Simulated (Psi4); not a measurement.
# C2H2FN (fluoroacetonitrile): B3LYP/6-31G(d) (spherical functions, sweep point 7)

Aim: the vertical electron affinity of C2H2FN (fluoroacetonitrile) at B3LYP/6-31G* (spherical functions, sweep point 7), from 2 runs. 

The results are computed with Psi4 1.11.

4 further runs of the same task are left out: 4 set aside as unsound or not needed.

## Step 1: The structure to begin with

C2H2FN: 6 atoms, total charge 0, spin state singlet. As SMILES, `N#CCF`. The shape is that of a PBE0-D4/def2-TZVP optimisation.

Bond lengths: N1–C2 1.148 Å, C2–C3 1.461 Å, C3–F4 1.369 Å, C3–H5 1.094 Å, C3–H6 1.094 Å. Angles: N1–C2–C3 178.6°, C2–C3–F4 110.8°, C2–C3–H5 109.3°, C2–C3–H6 109.3°, F4–C3–H5 109.1°, F4–C3–H6 109.1°, H5–C3–H6 109.3°.

## Step 2: A single-point energy at B3LYP/6-31G(d) (spherical functions, sweep point 7)

calc.in reads:

```
memory 1600 mb

molecule {
  0 1
  N     -1.529900    -1.437900     0.378100
  C     -0.705300    -0.665400     0.173900
  C      0.326600     0.340600    -0.065100
  F      1.299700    -0.150000    -0.893200
  H      0.778700     0.627700     0.888400
  H     -0.127700     1.220900    -0.528300
  symmetry c1
}

set {
  basis                6-31G*
  reference            rks
  puream               true
  scf_type             pk
  dft_radial_points    150
  dft_spherical_points 974
}

e_tot = energy("b3lyp")
```

Command:

```console
$ psi4 -n 1 calc.in calc.out
```

calc.out:

```text
Psi4 1.11 release

   => Loading Basis Set <=

    Name: 6-31G*
    Role: ORBITAL
    Keyword: BASIS

         ---------------------------------------------------------
                                   SCF
                              RKS Reference
                        1 Threads,   1525 MiB Core
         ---------------------------------------------------------

  ==> Geometry <==

    Molecular point group: c1
    Full point group: C1

    Geometry (in Angstrom), charge = 0, multiplicity = 1:

       Center              X                  Y                   Z               Mass
    ------------   -----------------  -----------------  -----------------  -----------------
         N           -1.519405008769    -1.013966874068     0.547648978392    14.003074004430
         C           -0.694805008769    -0.241466874068     0.343448978392    12.000000000000
         C            0.337094991231     0.764533125932     0.104448978392    12.000000000000
         F            1.310194991231     0.273933125932    -0.723651021608    18.998403162730
         H            0.789194991231     1.051633125932     1.057948978392     1.007825032230
         H           -0.117205008769     1.644833125932    -0.358751021608     1.007825032230

  Running in c1 symmetry.

  Rotational constants: A =      1.23980  B =      0.16043  C =      0.14600 [cm^-1]
  Rotational constants: A =  37168.28534  B =   4809.71935  C =   4376.85639 [MHz]
  Nuclear repulsion =  100.217958129320351

  Charge       = 0
  Multiplicity = 1
  Electrons    = 30
  Nalpha       = 15
  Nbeta        = 15

  ==> Algorithm <==

  SCF Algorithm Type is PK.
  DIIS enabled.
  MOM disabled.
  Fractional occupation disabled.
  Guess Type is SAD.
  Energy threshold   = 1.00e-06
  Density threshold  = 1.00e-06
  Integral threshold = 1.00e-12

  ==> Primary Basis <==

  Basis Set: 6-31G*
    Blend: 6-31G*
    Number of shells: 28
    Number of basis functions: 60
    Number of Cartesian functions: 64
    Spherical Harmonics?: true
    Max angular momentum: 2

  ==> DFT Potential <==

   => LibXC <=

    Version 7.1.2

   => Composite Functional: B3LYP <=

    B3LYP Hyb-GGA Exchange-Correlation Functional

    Deriv               =              1
    GGA                 =           TRUE
    Meta                =          FALSE

    Exchange Hybrid     =           TRUE
    MP2 Hybrid          =          FALSE

   => Exchange Functionals <=

    0.0800   Slater exchange
    0.7200         Becke 88

   => Exact (HF) Exchange <=

    0.2000               HF

   => Correlation Functionals <=

    0.1900   Vosko, Wilk & Nusair (VWN5_RPA)
    0.8100   Lee, Yang & Parr

   => LibXC Density Thresholds  <==

    XC_HYB_GGA_XC_B3LYP:  1.00E-15

   => Molecular Quadrature <=

    Radial Scheme          =       TREUTLER
    Pruning Scheme         =           NONE
    Nuclear Scheme         =       TREUTLER

    Blocking Scheme        =         OCTREE
    BS radius alpha        =              1
    Pruning alpha          =              1
    Radial Points          =            150
    Spherical Points       =            974
    Total Points           =         821571
    Total Blocks           =           5619
    Max Points             =            256
    Max Functions          =             59
    Weights Tolerance      =       1.00E-15

  ==> Integral Setup <==

  Using in-core PK algorithm.
   Calculation information:
      Number of atoms:                   6
      Number of AO shells:              28
      Number of primitives:             68
      Number of atomic orbitals:        64
      Number of basis functions:        60

      Integral cutoff                 1.00e-12
      Number of threads:                 1

  Performing in-core PK
  Using 3350730 doubles for integral storage.
  We computed 78617 shell quartets total.
  Whereas there are 82621 unique shell quartets.

  ==> DiskJK: Disk-Based J/K Matrices <==

    J tasked:                  Yes
    K tasked:                  Yes
    wK tasked:                  No
    Memory [MiB]:               98
    Schwarz Cutoff:          1E-12

  Cached 50.0% of DFT collocation blocks in 0.620 [GiB].

  Minimum eigenvalue in the overlap matrix is 2.0816583287E-03.
  Reciprocal condition number of the overlap matrix is 4.7200683193E-04.
    Using symmetric orthogonalization.

  ==> Pre-Iterations <==

  SCF Guess: Superposition of Atomic Densities via on-the-fly atomic UHF (no occupation information).

   -------------------------
    Irrep   Nso     Nmo
   -------------------------
     A         60      60
   -------------------------
    Total      60      60
   -------------------------

  ==> Iterations <==

                        Total Energy        Delta E     RMS |[F,P]|

   @RKS iter SAD:  -231.38748571551244   -2.31387e+02   0.00000e+00
   @RKS iter   1:  -231.80674412090650   -4.19258e-01   9.47192e-03 ADIIS/DIIS
   @RKS iter   2:  -231.55216220120778    2.54582e-01   1.51499e-02 ADIIS/DIIS
   @RKS iter   3:  -231.93133259671723   -3.79170e-01   4.17389e-03 ADIIS/DIIS
   @RKS iter   4:  -231.96150995125598   -3.01774e-02   4.15922e-04 ADIIS/DIIS
   @RKS iter   5:  -231.96175222661333   -2.42275e-04   1.27768e-04 ADIIS/DIIS
   @RKS iter   6:  -231.96177080827840   -1.85817e-05   5.20760e-05 DIIS
   @RKS iter   7:  -231.96177424466649   -3.43639e-06   1.32881e-05 DIIS
   @RKS iter   8:  -231.96177450305689   -2.58390e-07   4.10001e-06 DIIS
   @RKS iter   9:  -231.96177452920270   -2.61458e-08   5.61600e-07 DIIS
  Energy and wave function converged.

  ==> Post-Iterations <==

   Electrons on quadrature grid:
      Ntotal   =   29.9999999915 ; deviation = -8.476e-09

    Orbital Energies [Eh]
    ---------------------

    Doubly Occupied:

       1A    -24.706737     2A    -14.354894     3A    -10.316608
       4A    -10.239416     5A     -1.225573     6A     -0.926825
       7A     -0.777920     8A     -0.569556     9A     -0.535446
      10A     -0.533365    11A     -0.405013    12A     -0.391274
      13A     -0.371361    14A     -0.358423    15A     -0.342784

    Virtual:

      16A     -0.009653    17A      0.023145    18A      0.087331
      19A      0.151195    20A      0.174901    21A      0.181043
      22A      0.296189    23A      0.489158    24A      0.529763
      25A      0.563759    26A      0.582639    27A      0.669218
      28A      0.673954    29A      0.736962    30A      0.778890
      31A      0.801335    32A      0.831625    33A      0.842547
      34A      1.012372    35A      1.171569    36A      1.245072
      37A      1.255095    38A      1.324435    39A      1.395705
      40A      1.396082    41A      1.497410    42A      1.501819
      43A      1.571353    44A      1.731307    45A      1.786198
      46A      1.813236    47A      1.828253    48A      1.934450
      49A      1.949697    50A      2.020587    51A      2.092016
      52A      2.144676    53A      2.163253    54A      2.328639
      55A      2.407012    56A      2.745037    57A      2.753062
      58A      2.828334    59A      3.019365    60A      3.239547

    Final Occupation by Irrep:
              A
    DOCC [    15 ]
    NA   [    15 ]
    NB   [    15 ]

  @RKS Final Energy:  -231.96177452920270

   => Energetics <=

    Nuclear Repulsion Energy =            100.2179581293203512
    One-Electron Energy =                -515.4405283345087128
    Two-Electron Energy =                 206.6563273728252170
    DFT Exchange-Correlation Energy =     -23.3955316968395337
    Empirical Dispersion Energy =           0.0000000000000000
    VV10 Nonlocal Energy =                  0.0000000000000000
    Total Energy =                       -231.9617745292026996

Computation Completed

Properties will be evaluated at   0.000000,   0.000000,   0.000000 [a0]

Properties computed using the SCF density matrix

 Multipole Moments:

 ------------------------------------------------------------------------------------
     Multipole            Electronic (a.u.)      Nuclear  (a.u.)        Total (a.u.)
 ------------------------------------------------------------------------------------

 L = 1.  Multiply by 2.5417464519 to convert [e a0] to [Debye]
 Dipole X            :          1.0818329           -0.6015948            0.4802381
 Dipole Y            :         -1.1685883            2.2723839            1.1037956
 Dipole Z            :         -1.1816428            1.3365454            0.1549026
 Magnitude           :                                                    1.2136672

 ------------------------------------------------------------------------------------

	total time  =         12 seconds =       0.20 minutes

    Psi4 run time: 0:00:11.79
```

Run time: 13 s. Hardware: 1 thread of Intel Xeon 6975P-C (Granite Rapids), shared host; peak memory 0.94 GiB.

## Step 3: The doublet anion

input.dat reads:

```
memory 1600 mb

molecule {
  -1 2
  N     -1.529900    -1.437900     0.378100
  C     -0.705300    -0.665400     0.173900
  C      0.326600     0.340600    -0.065100
  F      1.299700    -0.150000    -0.893200
  H      0.778700     0.627700     0.888400
  H     -0.127700     1.220900    -0.528300
  symmetry c1
}

set {
  basis 6-31G*
  reference uks
  puream true
  scf_type pk
  dft_radial_points 150
  dft_spherical_points 974
  maxiter 150
}

e, wfn = energy('b3lyp', return_wfn=True)
```

Command:

```console
$ psi4 -n 1 input.dat output.dat
```

output.dat:

```text
Psi4 1.11 release

   => Loading Basis Set <=

    Name: 6-31G*
    Role: ORBITAL
    Keyword: BASIS

         ---------------------------------------------------------
                                   SCF
                              UKS Reference
                        1 Threads,   1525 MiB Core
         ---------------------------------------------------------

  ==> Geometry <==

    Molecular point group: c1
    Full point group: C1

    Geometry (in Angstrom), charge = -1, multiplicity = 2:

       Center              X                  Y                   Z               Mass
    ------------   -----------------  -----------------  -----------------  -----------------
         N           -1.519405008769    -1.013966874068     0.547648978392    14.003074004430
         C           -0.694805008769    -0.241466874068     0.343448978392    12.000000000000
         C            0.337094991231     0.764533125932     0.104448978392    12.000000000000
         F            1.310194991231     0.273933125932    -0.723651021608    18.998403162730
         H            0.789194991231     1.051633125932     1.057948978392     1.007825032230
         H           -0.117205008769     1.644833125932    -0.358751021608     1.007825032230

  Running in c1 symmetry.

  Rotational constants: A =      1.23980  B =      0.16043  C =      0.14600 [cm^-1]
  Rotational constants: A =  37168.28534  B =   4809.71935  C =   4376.85639 [MHz]
  Nuclear repulsion =  100.217958129320351

  Charge       = -1
  Multiplicity = 2
  Electrons    = 31
  Nalpha       = 16
  Nbeta        = 15

  ==> Algorithm <==

  SCF Algorithm Type is PK.
  DIIS enabled.
  MOM disabled.
  Fractional occupation disabled.
  Guess Type is SAD.
  Energy threshold   = 1.00e-06
  Density threshold  = 1.00e-06
  Integral threshold = 1.00e-12

  ==> Primary Basis <==

  Basis Set: 6-31G*
    Blend: 6-31G*
    Number of shells: 28
    Number of basis functions: 60
    Number of Cartesian functions: 64
    Spherical Harmonics?: true
    Max angular momentum: 2

  ==> DFT Potential <==

   => LibXC <=

    Version 7.1.2

   => Composite Functional: B3LYP <=

    B3LYP Hyb-GGA Exchange-Correlation Functional

    Deriv               =              1
    GGA                 =           TRUE
    Meta                =          FALSE

    Exchange Hybrid     =           TRUE
    MP2 Hybrid          =          FALSE

   => Exchange Functionals <=

    0.0800   Slater exchange
    0.7200         Becke 88

   => Exact (HF) Exchange <=

    0.2000               HF

   => Correlation Functionals <=

    0.1900   Vosko, Wilk & Nusair (VWN5_RPA)
    0.8100   Lee, Yang & Parr

   => LibXC Density Thresholds  <==

    XC_HYB_GGA_XC_B3LYP:  1.00E-15

   => Molecular Quadrature <=

    Radial Scheme          =       TREUTLER
    Pruning Scheme         =           NONE
    Nuclear Scheme         =       TREUTLER

    Blocking Scheme        =         OCTREE
    BS radius alpha        =              1
    Pruning alpha          =              1
    Radial Points          =            150
    Spherical Points       =            974
    Total Points           =         821571
    Total Blocks           =           5619
    Max Points             =            256
    Max Functions          =             59
    Weights Tolerance      =       1.00E-15

  ==> Integral Setup <==

  Using in-core PK algorithm.
   Calculation information:
      Number of atoms:                   6
      Number of AO shells:              28
      Number of primitives:             68
      Number of atomic orbitals:        64
      Number of basis functions:        60

      Integral cutoff                 1.00e-12
      Number of threads:                 1

  Performing in-core PK
  Using 3350730 doubles for integral storage.
  We computed 78617 shell quartets total.
  Whereas there are 82621 unique shell quartets.

  ==> DiskJK: Disk-Based J/K Matrices <==

    J tasked:                  Yes
    K tasked:                  Yes
    wK tasked:                  No
    Memory [MiB]:               98
    Schwarz Cutoff:          1E-12

  Cached 50.0% of DFT collocation blocks in 0.620 [GiB].

  Minimum eigenvalue in the overlap matrix is 2.0816583287E-03.
  Reciprocal condition number of the overlap matrix is 4.7200683193E-04.
    Using symmetric orthogonalization.

  ==> Pre-Iterations <==

  SCF Guess: Superposition of Atomic Densities via on-the-fly atomic UHF (no occupation information).

   -------------------------
    Irrep   Nso     Nmo
   -------------------------
     A         60      60
   -------------------------
    Total      60      60
   -------------------------

  ==> Iterations <==

                        Total Energy        Delta E     RMS |[F,P]|

   @UKS iter SAD:  -231.38748571551244   -2.31387e+02   0.00000e+00
   @UKS iter   1:  -231.54655895474519   -1.59073e-01   1.28801e-02 ADIIS/DIIS
   @UKS iter   2:  -230.91861820723025    6.27941e-01   2.05163e-02 ADIIS/DIIS
   @UKS iter   3:  -231.80826094969746   -8.89643e-01   5.58140e-03 ADIIS/DIIS
   @UKS iter   4:  -231.86216213493515   -5.39012e-02   1.98895e-03 ADIIS/DIIS
   @UKS iter   5:  -231.86858563293112   -6.42350e-03   4.70443e-04 ADIIS/DIIS
   @UKS iter   6:  -231.86897478821078   -3.89155e-04   2.30012e-04 ADIIS/DIIS
   @UKS iter   7:  -231.86907415545323   -9.93672e-05   6.29223e-05 DIIS
   @UKS iter   8:  -231.86908723884446   -1.30834e-05   2.12924e-05 DIIS
   @UKS iter   9:  -231.86908853361084   -1.29477e-06   1.43057e-05 DIIS
   @UKS iter  10:  -231.86908904843966   -5.14829e-07   4.19612e-06 DIIS
   @UKS iter  11:  -231.86908917963439   -1.31195e-07   1.18306e-06 DIIS
   @UKS iter  12:  -231.86908919195187   -1.23175e-08   3.31241e-07 DIIS
  Energy and wave function converged.

  ==> Post-Iterations <==

   Electrons on quadrature grid:
      Nalpha   =   15.9999999931 ; deviation = -6.860e-09
      Nbeta    =   14.9999999951 ; deviation = -4.907e-09
      Ntotal   =   30.9999999882 ; deviation = -1.177e-08

   @Spin Contamination Metric:   2.284494109E-03
   @S^2 Expected:                7.500000000E-01
   @S^2 Observed:                7.522844941E-01
   @S   Expected:                5.000000000E-01
   @S   Observed:                5.000000000E-01

    Orbital Energies [Eh]
    ---------------------

    Alpha Occupied:

       1A    -24.433723     2A    -14.031489     3A    -10.041192
       4A     -9.923950     5A     -0.965456     6A     -0.627373
       7A     -0.502677     8A     -0.297539     9A     -0.280033
      10A     -0.274635    11A     -0.141410    12A     -0.130576
      13A     -0.091568    14A     -0.083552    15A     -0.060912
      16A      0.193857

    Alpha Virtual:

      17A      0.292907    18A      0.307322    19A      0.387769
      20A      0.428193    21A      0.446525    22A      0.529456
      23A      0.740050    24A      0.795574    25A      0.811822
      26A      0.842010    27A      0.922729    28A      0.926056
      29A      1.002831    30A      1.026470    31A      1.051754
      32A      1.085124    33A      1.087692    34A      1.295634
      35A      1.404796    36A      1.495906    37A      1.515719
      38A      1.577890    39A      1.654954    40A      1.658103
      41A      1.789738    42A      1.793120    43A      1.835091
      44A      2.010788    45A      2.039286    46A      2.081800
      47A      2.094063    48A      2.217512    49A      2.234819
      50A      2.265835    51A      2.371441    52A      2.411286
      53A      2.433168    54A      2.600395    55A      2.668882
      56A      3.027558    57A      3.045236    58A      3.106520
      59A      3.282402    60A      3.537641

    Beta Occupied:

       1A    -24.429249     2A    -14.023854     3A    -10.039584
       4A     -9.921140     5A     -0.954894     6A     -0.614430
       7A     -0.490848     8A     -0.286208     9A     -0.269973
      10A     -0.264967    11A     -0.134017    12A     -0.126387
      13A     -0.078586    14A     -0.055199    15A     -0.044891

    Beta Virtual:

      16A      0.286073    17A      0.300658    18A      0.317165
      19A      0.392108    20A      0.451743    21A      0.464561
      22A      0.535150    23A      0.754952    24A      0.798697
      25A      0.818349    26A      0.855309    27A      0.928314
      28A      0.930281    29A      1.017687    30A      1.029144
      31A      1.075011    32A      1.090619    33A      1.102190
      34A      1.306280    35A      1.412792    36A      1.502614
      37A      1.519122    38A      1.587101    39A      1.659754
      40A      1.669472    41A      1.805901    42A      1.810235
      43A      1.844724    44A      2.023918    45A      2.040755
      46A      2.087566    47A      2.099141    48A      2.240130
      49A      2.257980    50A      2.271394    51A      2.386701
      52A      2.414520    53A      2.439570    54A      2.613200
      55A      2.677527    56A      3.040748    57A      3.049024
      58A      3.120086    59A      3.296512    60A      3.544506

    Final Occupation by Irrep:
              A
    DOCC [    15 ]
    SOCC [     1 ]
    NA   [    16 ]
    NB   [    15 ]

  @UKS Final Energy:  -231.86908919195187

   => Energetics <=

    Nuclear Repulsion Energy =            100.2179581293203512
    One-Electron Energy =                -523.7352733747479760
    Two-Electron Energy =                 215.3341498163185577
    DFT Exchange-Correlation Energy =     -23.6859237628427657
    Empirical Dispersion Energy =           0.0000000000000000
    VV10 Nonlocal Energy =                  0.0000000000000000
    Total Energy =                       -231.8690891919518720

  UHF NO Occupations:
  HONO-2 :   14  A 1.9998635
  HONO-1 :   15  A 1.9992185
  HONO-0 :   16  A 1.0000000
  LUNO+0 :   17  A 0.0007815
  LUNO+1 :   18  A 0.0001365
  LUNO+2 :   19  A 0.0000790
  LUNO+3 :   20  A 0.0000640

Computation Completed

Properties will be evaluated at   0.000000,   0.000000,   0.000000 [a0]

Properties computed using the SCF density matrix

 Multipole Moments:

 ------------------------------------------------------------------------------------
     Multipole            Electronic (a.u.)      Nuclear  (a.u.)        Total (a.u.)
 ------------------------------------------------------------------------------------

 L = 1.  Multiply by 2.5417464519 to convert [e a0] to [Debye]
 Dipole X            :          1.7504974           -0.6015948            1.1489026
 Dipole Y            :         -1.2419456            2.2723839            1.0304383
 Dipole Z            :         -1.6402363            1.3365454           -0.3036910
 Magnitude           :                                                    1.5728981

 ------------------------------------------------------------------------------------

	total time  =         23 seconds =       0.38 minutes

    Psi4 run time: 0:00:22.61
```

Wall time 24 s (1 thread of Intel Xeon 6975P-C (Granite Rapids), shared host); peak memory 0.94 GiB.

## Step 4: Results

Level: B3LYP/6-31G* (spherical functions, sweep point 7).

```
                                         quantity          value
                     singlet C2H2FN: total energy  -231.96177 Eh
                    singlet C2H2FN: dipole moment         3.08 D
                      singlet C2H2FN: HOMO energy       -9.33 eV
                      singlet C2H2FN: LUMO energy       -0.26 eV
                    singlet C2H2FN: HOMO–LUMO gap        9.06 eV
                      doublet anion: total energy  -231.86909 Eh
doublet anion: HOMO energy (highest over α and β)        5.28 eV
 doublet anion: LUMO energy (lowest over α and β)        7.78 eV
                              doublet anion: ⟨S²⟩          0.752
vertical electron affinity (to the doublet anion)      -2.522 eV
```

In words: The anion lies 2.52 eV (243 kJ/mol) above the neutral: the electron isn't bound at this level, and such a value depends on the basis. Without diffuse functions anions come out too high. The HOMO (doublet anion) lies at positive energy, 5.28 eV; only total energies tell whether the electron is bound.
